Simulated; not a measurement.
Species: NF$_{3}$, charge 0, singlet. NF3 (SMILES FN(F)F).
B3LYP-D3(BJ)/def2-TZVP minimum from the program:
```xyz
4

N     -0.0011     0.0133     0.4825
F      0.0003     1.2327    -0.1591
F      1.0712    -0.6215    -0.1057
F     -1.0707    -0.6215    -0.1104
```
Charge 0, spin multiplicity 1.

Atomisation energy term by term, kcal/mol (programs: the program). UHF or UKS for unpaired electrons; spin-orbit terms are left out. Cores are frozen in correlated methods. Rows without X2C or -DK are non-relativistic. CBS(X,Y): correlation extrapolated as X^-3, Hartree-Fock from the larger set (Q,5: extrapolated as (X+1)exp(-9√X)). A bracket is a step between two methods taken in the basis named. '+ core + X2C': CCSD(T) terms for core correlation (cc-pwCVTZ) and scalar relativity (cc-pVTZ-DK).

| term | basis | kcal/mol |
|---|---|---|
| Hartree-Fock | CBS(cc-pVQZ,cc-pV5Z) | 36.69 |
| CCSD correlation | CBS(cc-pVQZ,cc-pV5Z) | 152.65 |
| (T) | CBS(cc-pVQZ,cc-pV5Z) | 16.43 |
| CCSDT(Q) - CCSD(T) | cc-pVDZ | 1.58 |
| core correlation | cc-pwCVTZ | 0.24 |
| scalar relativity | X2C, cc-pVTZ-DK | -0.32 |
| minus zero-point energy | B3LYP-D3(BJ)/def2-TZVP, harmonic | -6.37 |
| sum: D0 |  | 200.9 |
